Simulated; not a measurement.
**Ligand exchange: NaF + C4H10S → NaSH + C4H9F**

Gas-phase species: NaF, singlet; C4H10S (1-butanethiol) `CCCCS`, singlet; NaSH `[Na][SH]`, singlet; C4H9F `CCCCF`, singlet. The partners trade F for SH: Na–F and C–SH bonds give way to Na–SH and C–F.

Shapes, held fixed at every level: PBE0-D4/def2-TZVP. Flexible molecules stand in one conformer, not always the lowest. Programs: an electronic-structure code. The zero-point and thermal change to 298 K, harmonic and unscaled (PBE0-D4/def2-TZVP), is -0.5 kJ/mol.

```
                level                    kind  ΔH(298 K) (kJ/mol)  less CCSD(T)/def2-TZVPP core time (sum over the molecules)
     SPW92/def2-TZVPP                     LDA               +24.0                     -2.8                               11 s
    PBE-D4/def2-TZVPP                     GGA               +29.5                     +2.7                               22 s
   PBE0-D4/def2-TZVPP           global hybrid               +24.8                     -2.0                               23 s
r2SCAN0-D4/def2-TZVPP           global hybrid               +22.9                     -3.9                               40 s
   wB97M-V/def2-TZVPP  range-separated hybrid               +24.7                     -2.1                               96 s
     CCSD(T)/def2-SVP   coupled cluster or CI               +22.2                     -4.6                                  –
   CCSD(T)/def2-TZVPP   coupled cluster or CI               +26.8                      0.0                                  –
```

The highest level, CCSD(T)/def2-TZVPP, gives ΔH(298 K) = +26.8 kJ/mol; the levels span +22.2 to +29.5. The column of differences is taken from that level and isn't an error. No measured value is set beside it here. Outer-core shells of Na are correlated, in sets that cover them unevenly. Sets without diffuse functions underbind ionic bonds of s-block metals. Core time is wall time times threads, on shared x86 and Arm servers, and rough.

Cost: 32 timed runs behind this (inputs of 2 to 15 atoms) took 0.15 s to 18 min of wall time each (median 2.8 s), on 2 to 4 threads of Arm Neoverse V1 (where recorded). For example: PBE-D4/def2-TZVPP single point (4 runs), 0.4 to 3.8 s each; r2SCAN0-D4/def2-TZVPP single point (4 runs), 0.75 to 7.5 s each; wB97M-V/def2-TZVPP single point (4 runs), 1.6 to 18 s each; CCSD(T)/def2-TZVPP single point (4 runs), 0.5 s to 18 min each. Each time covers all that its run computed. Some hosts were shared, and the program was a development build.
